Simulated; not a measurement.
The input, for the program:

```yaml
crystal:
  periodic: [false, false, false]
  atoms:
    - {symbol: Si, position_ang: [-1.869931, 0.028327, 0.000001]}
    - {symbol: H, position_ang: [-2.364803, 1.428035, 0.000001]}
    - {symbol: H, position_ang: [-2.364802, -0.671527, 1.212184]}
    - {symbol: H, position_ang: [-2.364803, -0.671527, -1.212182]}
    - {symbol: H, position_ang: [0.364069, 0.028327, 0.000000]}
    - {symbol: Si, position_ang: [1.929069, 0.028327, -0.000001]}
    - {symbol: H, position_ang: [2.541250, -0.845957, 1.090012]}
    - {symbol: H, position_ang: [2.541249, -0.845957, -1.090013]}
basis:
  gaussian: {orbitals: STO-3G}
correlation: {active_space: {window: {electrons: 2, orbitals: 2}}}
magnetization: {spin_polarized: true, initial_magnetization: 0}
```

```sh
$ dft run in.yaml --threads 1 --pin off --events-out ev --progress --plain --max-ram 2393MiB
```

Task: One thing in this input was set wrong on purpose, beside settings that are merely unusual. What is the gravest fault, and what does the program do?

Result: Active space on unrestricted orbitals. How the run ends: refused.
```
Error: invalid value for `correlation.active_space`: it starts from restricted Hartree–Fock orbitals; set hamiltonian.xc: hf without magnetization.spin_polarized
```

Time and hardware: the run behind this (8 atoms in its input) lasted 0.03 s of wall time on one thread of Arm Neoverse V1. The host was shared, and the program was a development build.
